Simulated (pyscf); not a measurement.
Thermochemistry of product channels of C⁻≡CH + H₃C–CH=O on the singlet surface, in kcal/mol, from ωB97M-D3(BJ)/def2-TZVPD energies (ideal gas, 1 atm, RRHO with modes under 100 cm⁻¹ raised to 100, one conformer, R ln 2 for chiral ones without a mode under 150 cm⁻¹). Single points on ωB97X-D3(BJ)/def2-SVPD structures (PySCF, gas phase).

| products | ΔE | ΔH(298 K) | ΔG(298 K) | ΔG(900 K) |
|---|---|---|---|---|
| H₂C=C⁻–CH₂–CH=O | -18.0 | -16.3 | -5.3 | +17.0 |
| HC⁻=CH–CH₂–CH=O | -17.7 | -16.0 | -5.0 | +17.5 |

The channel to H₂C=C⁻–CH₂–CH=O turns unfavourable between 298 and 1200 K (ΔG from -5.3 kcal/mol to +27.8 kcal/mol). The channel to HC⁻=CH–CH₂–CH=O turns unfavourable between 298 and 1200 K (ΔG from -5.0 kcal/mol to +28.4 kcal/mol).

These are energies of the channels, which say nothing of barriers. H₂C=C⁻–CH₂–CH=O lies 15.0 kcal/mol over its isomer HC⁻=CH–C(CH₃)=O (electronic energy, ωB97M-D3(BJ)/def2-TZVPD). HC⁻=CH–CH₂–CH=O lies 15.3 kcal/mol over its isomer HC⁻=CH–C(CH₃)=O (electronic energy, ωB97M-D3(BJ)/def2-TZVPD).
